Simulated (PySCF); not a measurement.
# One shape, several levels: singlet PO+

Aim: a comparison of 6 runs (M06-L/cc-pVTZ, PBE/cc-pVTZ, SVWN5/cc-pVTZ, TPSS/cc-pVTZ, revPBE/cc-pVTZ, wB97X/cc-pVTZ) of singlet PO+. 

Program for the calculation: PySCF 2.14.0.

4 further runs of the same task are left out: 4 set aside as unsound or not needed.

### Step 1. Starting point

The species is PO+ (2 atoms), meant as a singlet with charge +1. As SMILES of the parent species, `O=[P]`. The coordinates come from a PBE0-D4/def2-TZVP relaxation. That shape belongs to the parent species and isn't relaxed for this state.

Bond lengths: O1–P2 1.474 Å.

### Step 2. The energy at M06-L/cc-pVTZ (run 1)

The input, input.xyz:

```xyz
2
OP
O      0.000000     0.000000    -0.009450
P      0.000000     0.000000     1.464540
```

The input, run.py:

```python
from pyscf import gto, dft

mol = gto.M(
    atom='input.xyz',
    max_memory=1860,
    charge=1,
    verbose=4,
    basis='cc-pvtz',
)

calc0 = dft.RKS(mol)
calc0.xc = 'm06-l'
calc0.grids.level = 5
calc0.conv_tol = 1e-10
calc0.kernel()
if not calc0.converged:
    calc0 = calc0.newton().run(calc0.mo_coeff, calc0.mo_occ)

e_final = calc0.e_tot
print('Final energy', e_final)
```

Run with:

```console
$ OMP_NUM_THREADS=1 python run.py
```

Standard output:

```text
PySCF version 2.14.0

[INPUT] num. atoms = 2
[INPUT] num. electrons = 22
[INPUT] charge = 1
[INPUT] spin (= nelec alpha-beta = 2S) = 0
[INPUT] symmetry False subgroup None
[INPUT] Mole.unit = angstrom
[INPUT] Symbol           X                Y                Z      unit          X                Y                Z       unit  Magmom
[INPUT]  1 O      0.000000000000   0.000000000000  -0.009450000000 AA    0.000000000000   0.000000000000  -0.017857911877 Bohr   0.0
[INPUT]  2 P      0.000000000000   0.000000000000   1.464540000000 AA    0.000000000000   0.000000000000   2.767579498471 Bohr   0.0

nuclear repulsion = 43.0812049677406
number of shells = 18
number of NR pGTOs = 101
number of NR cGTOs = 64
basis = cc-pvtz
ecp = {}

[... 53 lines left out ...]
converged SCF energy = -416.252074877353
Final energy -416.2520748773535
```

Run time: 6.6 s. Hardware: 1 thread of Arm Neoverse V2, shared host; peak memory 0.33 GiB.

### Step 3. The energy at PBE/cc-pVTZ (run 2)

The input, calc.py:

```python
from pyscf import gto, dft

mol = gto.M(
    atom=[
    ('O', (0.000000, -0.000000, -0.009450)),
    ('P', (-0.000000, 0.000000, 1.464540)),
],
    verbose=3,
    max_memory=1860,
    basis='cc-pvtz',
    charge=1,
)

myscf = dft.RKS(mol)
myscf.xc = 'pbe'
myscf.grids.level = 5
myscf.conv_tol = 1e-10
myscf.kernel()
if not myscf.converged:
    myscf = myscf.newton().run(myscf.mo_coeff, myscf.mo_occ)

etot = myscf.e_tot
print('Final energy', etot)
```

Run with:

```console
$ OMP_NUM_THREADS=1 python calc.py
```

Standard output:

```text
converged SCF energy = -416.041888290211
Final energy -416.0418882902107
```

It took 3.6 s on 1 thread of Arm Neoverse V2, shared host; peak memory 0.3 GiB.

Runs 3 to 5 aren't shown in full; the table further down has their settings and results.

### Step 4. A single-point energy at wB97X/cc-pVTZ (run 6)

The input, calc.py:

```python
from pyscf import gto, dft

molecule = gto.Mole()
molecule.atom = [
    ('O', (0.000000, -0.000000, -0.009450)),
    ('P', (-0.000000, 0.000000, 1.464540)),
]
molecule.basis = 'cc-pvtz'
molecule.verbose = 3
molecule.charge = 1
molecule.max_memory = 1860
molecule.build()

mf = dft.RKS(molecule)
mf.xc = 'wb97x'
mf.grids.level = 5
mf.conv_tol = 1e-10
mf.kernel()
if not mf.converged:
    mf = mf.newton().run(mf.mo_coeff, mf.mo_occ)

e_tot = mf.e_tot
print('E(%s) = %.9f' % ('WB97X', e_tot))
```

Run with:

```console
$ OMP_NUM_THREADS=1 python calc.py
```

Standard output:

```text
converged SCF energy = -416.237503917765
E(WB97X) = -416.237503918
```

It took 5.1 s on 1 thread of Arm Neoverse V2, shared host; peak memory 0.3 GiB.

### Step 5. Overview of the runs

```tsv
run	level	energy (Eh)	HOMO energy (eV)	LUMO energy (eV)	HOMO–LUMO gap (eV)	wall time
1	M06-L/cc-pVTZ	-416.252075	-18.08	-12.16	5.92	6.6 s
2	PBE/cc-pVTZ	-416.041888	-17.89	-12.46	5.42	3.6 s
3	SVWN5/cc-pVTZ	-414.486617	-18.01	-12.63	5.38	2.4 s
4	TPSS/cc-pVTZ	-416.300943	-18.05	-12.43	5.61	6.9 s
5	revPBE/cc-pVTZ	-416.189362	-17.85	-12.41	5.43	3.6 s
6	wB97X/cc-pVTZ	-416.237504	-21.97	-9.06	12.91	5.1 s
```

### Step 6. Summary of results

| quantity | value |
| --- | --- |
| run 6: total energy | -416.23750 Eh |
| run 6: HOMO energy | -21.97 eV |
| run 6: LUMO energy | -9.06 eV |
| run 6: HOMO–LUMO gap | 12.91 eV |

What this shows: The HOMO–LUMO gap runs from 5.38 eV (SVWN5/cc-pVTZ) to 12.91 eV (wB97X/cc-pVTZ). Totals of different functionals can't be ranked against each other. All runs together took 28 s, the longest 6.9 s.
